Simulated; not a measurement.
The input, for the program:

```yaml
crystal:
  periodic: [false, false, false]
  atoms:
    - {symbol: Li, position_ang: [0.000000, 0.000000, 0.000000]}
    - {symbol: H, position_ang: [0.000000, 0.000000, 1.640000]}
basis:
  gaussian: {orbitals: cc-pVTZ}
hamiltonian: {xc: pbe}
correlation: {active_space: {window: {electrons: 2, orbitals: 2}}}
scf: {lower_state_search: full}
```

```sh
$ dft run in.yaml --threads 1 --pin off --events-out ev --progress --plain --max-ram 2393MiB
```

**Question.** One thing in this input was set wrong on purpose, beside settings that are merely unusual. What is the gravest fault, and what does the program do?

**Answer.** Active space on a functional. How the run ends: refused.
```
Error: invalid value for `correlation.active_space`: it starts from restricted Hartree–Fock orbitals; set hamiltonian.xc: hf without magnetization.spin_polarized
```

The run behind this (2 atoms in its input) lasted 0.03 s of wall time on one thread of Arm Neoverse V1. The host was shared, so the time is rough. The program was a development build.
